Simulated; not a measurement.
CH$_{5}$OPS (`OCSP`), relaxed with RKS PBE-D4/def2-SVP from a rough embedded geometry. The force threshold is 0.03 eV/Å; the program also tests the step.

The species carries charge 0 and has multiplicity 1.

Start:

```xyz
9

O    -0.005   -1.011   -0.911
C    -0.684   -0.689    0.251
S    -1.055    1.056    0.238
P     0.673    2.114    0.016
H     0.093   -2.037   -0.906
H    -0.090   -0.951    1.145
H    -1.643   -1.251    0.302
H     1.174    1.358   -1.107
H     1.538    1.411    0.972
```

```tsv
step	energy (eV)	largest force (eV/Å)	largest move (Å)
1	-23267.8436	2.325	0.000
2	-23267.9985	0.858	0.177
3	-23268.0948	0.456	0.090
4	-23268.1059	0.126	0.032
5	-23268.1122	0.258	0.063
6	-23268.1193	0.261	0.088
7	-23268.1228	0.371	0.085
8	-23268.1240	0.465	0.038
9	-23268.1246	0.525	0.023
10 (rejected)	-23268.0695	1.738	0.199
11	-23268.1354	0.198	0.097
12	-23268.1432	0.177	0.100
13 (rejected)	-23268.1422	0.960	0.148
14	-23268.1512	0.196	0.074
15	-23268.1593	0.337	0.073
16	-23268.1761	0.350	0.113
17	-23268.2062	0.393	0.169
18	-23268.2232	0.271	0.157
19 (rejected)	-23268.1320	1.169	0.200
20	-23268.2313	0.387	0.097
21	-23268.2342	0.152	0.089
22	-23268.2349	0.079	0.038
23	-23268.2359	0.020	0.023
```

End:

```xyz
9

O    -0.269   -1.313   -0.886
C    -0.791   -0.765    0.276
S    -1.161    1.070    0.224
P     0.773    1.917   -0.056
H     0.648   -0.987   -0.979
H    -0.150   -0.927    1.175
H    -1.786   -1.222    0.457
H     1.231    1.075   -1.144
H     1.506    1.151    0.933
```

Hardware: 2 threads of an Intel Xeon Platinum 8259CL on a shared host. Wall time 78 s, peak host memory 0.17 GiB.
